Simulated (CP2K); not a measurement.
**PH3S (phosphinothious acid): AM1**

Aim: the energy difference between two shapes of PH3S (phosphinothious acid) at AM1, from 2 runs. 

The calculation is run with CP2K 2026.2.

3 further runs of the same task are left out: 3 set aside as unsound or not needed.

**1. The structure to begin with**

The species is PH3S (5 atoms), meant as a singlet with charge 0. As SMILES, `PS`. Geometry: relaxed at GFN2-xTB. This is one conformer, not always the lowest.

Bond lengths: P1–S2 2.089 Å, P1–H3 1.396 Å, P1–H4 1.396 Å, S2–H5 1.331 Å. Angles: P1–S2–H5 95.2°, S2–P1–H3 95.9°, S2–P1–H4 95.9°, H3–P1–H4 92.0°.

**2. The energy at AM1**

Input file job.inp:

```
&GLOBAL
  PROJECT job
  RUN_TYPE ENERGY
  PRINT_LEVEL MEDIUM
&END GLOBAL

&FORCE_EVAL
  METHOD QS
  &DFT
    CHARGE 0
    MULTIPLICITY 1
    &QS
      METHOD AM1
      EPS_DEFAULT 1.0E-10
      &SE
        &COULOMB
          CUTOFF [angstrom] 50
          RC_RANGE [angstrom] 0
        &END COULOMB
        &EXCHANGE
          CUTOFF [angstrom] 50
          RC_RANGE [angstrom] 0
        &END EXCHANGE
      &END SE
    &END QS
    &POISSON
      PERIODIC NONE
      POISSON_SOLVER ANALYTIC
    &END POISSON
    &SCF
      SCF_GUESS ATOMIC
      EPS_SCF 1.0E-06
      MAX_SCF 150
      ADDED_MOS 4
      &DIAGONALIZATION
        ALGORITHM STANDARD
      &END DIAGONALIZATION
      &MIXING
        METHOD DIRECT_P_MIXING
        ALPHA 0.4
      &END MIXING
    &END SCF
    &PRINT
      &MOMENTS
        PERIODIC F
        REFERENCE COM
        MAX_MOMENT 1
      &END MOMENTS
      &MO ON
        ENERGIES T
        OCCUPATION_NUMBERS T
        NDIGITS 6
        &EACH
          QS_SCF 0
        &END EACH
        ADD_LAST NUMERIC
      &END MO
      &HIRSHFELD OFF
      &END HIRSHFELD
    &END PRINT
  &END DFT
  &SUBSYS
    &CELL
      ABC [angstrom] 14.1 15.3 13.3
      PERIODIC NONE
    &END CELL
    &COORD
      P     -0.491890    -0.474610     0.436120
      S      0.767680     0.938370    -0.446980
      H      0.270100    -1.588430     0.080650
      H     -1.328280    -0.633800    -0.670440
      H      0.782390     1.758470     0.600650
    &END COORD
    &TOPOLOGY
      &CENTER_COORDINATES
      &END CENTER_COORDINATES
    &END TOPOLOGY
  &END SUBSYS
&END FORCE_EVAL
```

Started as:

```
$ OMP_NUM_THREADS=1 cp2k.psmp -i job.inp > job.out 2>&1
```

The program printed:

```text
CP2K| version string:                                       CP2K version 2026.2
[...]
 GLOBAL| Method name                                                        CP2K
[...]
 GLOBAL| Run type                                                         ENERGY
[...]
                             - Atoms:                                          5
[...]
                             - Spherical basis functions:                     11
[...]
 Number of electrons:                                                         14
[...]
     1 P_Mix/Diag. 0.40E+00    0.0     0.77851165       -11.3031837245 -1.13E+01
[...]
    18 DIIS/Diag.  0.21E-06    0.0     0.00000047       -13.3366011262 -1.10E-11
  *** SCF run converged in    18 steps ***
  Core-core repulsion energy [eV]:                            414.94371959048323
  Core Hamiltonian energy [eV]:                              -561.68240216816309
  Two-electron integral energy [eV]:                         -432.33738001920835
  Electronic energy [eV]:                                    -777.85109217776721
  Total energy [eV]:                                         -362.90737258728399
  Atomic reference energy [eV]:                               363.29278003131367
  Heat of formation [kcal/mol]:                                 8.88770750198810
[...]
 SE_DIPOLE| Moment [Debye]          0.46665729       0.96284564       0.19653674
 SE_DIPOLE| Derivative [a.u.]       0.00000000       0.00000000       0.00000000
 ENERGY| Total FORCE_EVAL ( QS ) energy [hartree]            -13.336601126217449
[...]
```

Wall time 0.26 s (1 thread of Arm Neoverse V1, shared host).

**3. The distorted shape at the same level**

Input file molecule.inp:

```
&global
  project molecule
  run_type ENERGY
  print_level MEDIUM
&end global

&force_eval
  method QUICKSTEP
  &dft
    &qs
      method AM1
      eps_default 1.0E-10
      &se
        &coulomb
          cutoff [angstrom] 50
          rc_range [angstrom] 0
        &end coulomb
        &exchange
          cutoff [angstrom] 50
          rc_range [angstrom] 0
        &end exchange
      &end se
    &end qs
    # isolated system
    &poisson
      periodic NONE
      poisson_solver ANALYTIC
    &end poisson
    &scf
      scf_guess ATOMIC
      eps_scf 1.0E-06
      max_scf 150
      added_mos 4
      &diagonalization
        algorithm STANDARD
      &end diagonalization
      &mixing
        method DIRECT_P_MIXING
        alpha 0.4
      &end mixing
    &end scf
    # extra output
    &print
      &moments
        periodic F
        reference COM
        max_moment 1
      &end moments
      &mo ON
        energies T
        occupation_numbers T
        ndigits 6
        &each
          qs_scf 0
        &end each
        add_last NUMERIC
      &end mo
      &hirshfeld OFF
      &end hirshfeld
    &end print
  &end dft
  &subsys
    # vacuum box
    &cell
      abc 14.1 15.4 13.3
      periodic NONE
    &end cell
    &coord
      P     -0.487947    -0.480668     0.476392
      S      0.773104     0.927069    -0.452275
      H      0.269253    -1.610309     0.064841
      H     -1.298273    -0.614855    -0.668871
      H      0.798287     1.745339     0.639605
    &end coord
    &topology
      &center_coordinates
      &end center_coordinates
    &end topology
  &end subsys
&end force_eval
```

Started as:

```
$ OMP_NUM_THREADS=1 cp2k.psmp -i molecule.inp > molecule.out 2>&1
```

The program printed:

```text
CP2K| version string:                                       CP2K version 2026.2
[...]
 GLOBAL| Method name                                                        CP2K
[...]
 GLOBAL| Run type                                                         ENERGY
[...]
                             - Atoms:                                          5
[...]
                             - Spherical basis functions:                     11
[...]
 Number of electrons:                                                         14
[...]
     1 P_Mix/Diag. 0.40E+00    0.0     0.78269792       -11.3237183819 -1.13E+01
[...]
    17 DIIS/Diag.  0.29E-06    0.0     0.00000046       -13.3338244157 -1.20E-11
  *** SCF run converged in    17 steps ***
  Core-core repulsion energy [eV]:                            412.26805990180861
  Core Hamiltonian energy [eV]:                              -561.87898488764324
  Two-electron integral energy [eV]:                         -426.44177893235593
  Electronic energy [eV]:                                    -775.09987435382129
  Total energy [eV]:                                         -362.83181445201268
  Atomic reference energy [eV]:                               363.29278003131367
  Heat of formation [kcal/mol]:                                10.63011963255313
[...]
 SE_DIPOLE| Moment [Debye]          0.45831861       0.95139384       0.14428669
 SE_DIPOLE| Derivative [a.u.]       0.00000000       0.00000000       0.00000000
 ENERGY| Total FORCE_EVAL ( QS ) energy [hartree]            -13.333824415717547
[...]
```

Wall time 0.27 s (1 thread of Arm Neoverse V1, shared host).

**4. Summary of results**

At AM1:

| quantity | value |
| --- | --- |
| first shape: total energy | -13.33660 Eh |
| first shape: dipole moment | 1.09 D |
| first shape: HOMO energy | -9.46 eV |
| first shape: LUMO energy | -1.05 eV |
| first shape: HOMO–LUMO gap | 8.41 eV |
| first shape: heat of formation | 8.9 kcal/mol |
| distorted shape: total energy | -13.33382 Eh |
| distorted shape: dipole moment | 1.07 D |
| distorted shape: HOMO energy | -9.43 eV |
| distorted shape: LUMO energy | -1.06 eV |
| distorted shape: HOMO–LUMO gap | 8.37 eV |
| distorted shape: heat of formation | 10.6 kcal/mol |
| energy change with the atoms displaced | 0.076 eV |

In words: With the atoms displaced the energy rises by 0.08 eV (1.7 kcal/mol). The first shape isn't relaxed at this level, so the change isn't measured from a minimum.
